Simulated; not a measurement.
A nudged elastic band was laid between two geometries of C2H2NO (6 atoms, charge 0, multiplicity 2).

These are results of UKS B3LYP-D4/def2-SVP, not measurements.

```yaml
movable_images: 7
climbing_image: yes
spring: 5.0 eV/Å²
optimiser: quadratic models (default)
start_path: through a guess of the saddle point
force_threshold: 0.03 eV/Å
iteration_limit: 60
end_points: relaxed
```

Image 0:

```xyz
6
Properties=species:S:1:pos:R:3
H -0.254 -1.256 0.413
C 0.286 -0.366 0.011
O 0.849 -0.689 -1.175
C -0.630 0.800 0.006
N -1.341 1.713 -0.023
H 1.090 -0.201 0.767
```

Image 8:

```xyz
6
Properties=species:S:1:pos:R:3
H -1.429 -0.620 -0.307
C 0.743 -0.182 -0.061
O 1.116 -1.231 -0.509
C -0.735 0.167 0.054
N -1.131 1.254 0.519
H 1.436 0.612 0.304
```

Question: Which bonds break or form, and what moves?

Answer: Bonds broken: H1–C2. Bonds formed: H1–C4.

Question: What energy profile does the band end with?

Answer: The forces met the threshold. The highest image is number 2 of 0 to 8, 127.8 kJ/mol above the first end and 175.0 kJ/mol above the last; the last end lies 47.3 kJ/mol below the first. A vibrational analysis at the climbing image gives one clearly imaginary mode, 1359i cm⁻¹: a first-order saddle point.

```json
{"image": "0", "path coordinate (Å)": "0.00", "energy (kJ/mol)": "0.0", "H1–C2 (Å)": "1.12", "H1–C4 (Å)": "2.13"}
{"image": "1", "path coordinate (Å)": "0.46", "energy (kJ/mol)": "29.3", "H1–C2 (Å)": "1.14", "H1–C4 (Å)": "1.85"}
{"image": "2", "path coordinate (Å)": "0.93", "energy (kJ/mol)": "127.8", "H1–C2 (Å)": "1.44", "H1–C4 (Å)": "1.43"}
{"image": "3", "path coordinate (Å)": "1.36", "energy (kJ/mol)": "31.6", "H1–C2 (Å)": "1.82", "H1–C4 (Å)": "1.15"}
{"image": "4", "path coordinate (Å)": "1.80", "energy (kJ/mol)": "-18.5", "H1–C2 (Å)": "2.13", "H1–C4 (Å)": "1.11"}
{"image": "5", "path coordinate (Å)": "2.24", "energy (kJ/mol)": "-27.0", "H1–C2 (Å)": "2.25", "H1–C4 (Å)": "1.11"}
{"image": "6", "path coordinate (Å)": "2.67", "energy (kJ/mol)": "-34.8", "H1–C2 (Å)": "2.25", "H1–C4 (Å)": "1.11"}
{"image": "7", "path coordinate (Å)": "3.11", "energy (kJ/mol)": "-43.4", "H1–C2 (Å)": "2.24", "H1–C4 (Å)": "1.11"}
{"image": "8", "path coordinate (Å)": "3.55", "energy (kJ/mol)": "-47.3", "H1–C2 (Å)": "2.23", "H1–C4 (Å)": "1.11"}
```

Question: What is the geometry of the highest image?

Answer: 
```xyz
6
Properties=species:S:1:pos:R:3
H -0.664 -0.722 0.417
C 0.589 -0.261 -0.119
O 0.902 -0.811 -1.178
C -0.578 0.643 0.008
N -1.456 1.430 0.069
H 1.208 -0.280 0.803
```

Question: What are the harmonic wavenumbers there?

Answer: 1359i, 217, 405, 629, 779, 901, 1030, 1201, 1382, 1609, 2117, 3005 cm⁻¹.

Time of the run: 3.2 min on 2 threads of Arm Neoverse V1 (shared host), peak memory 0.15 GiB.
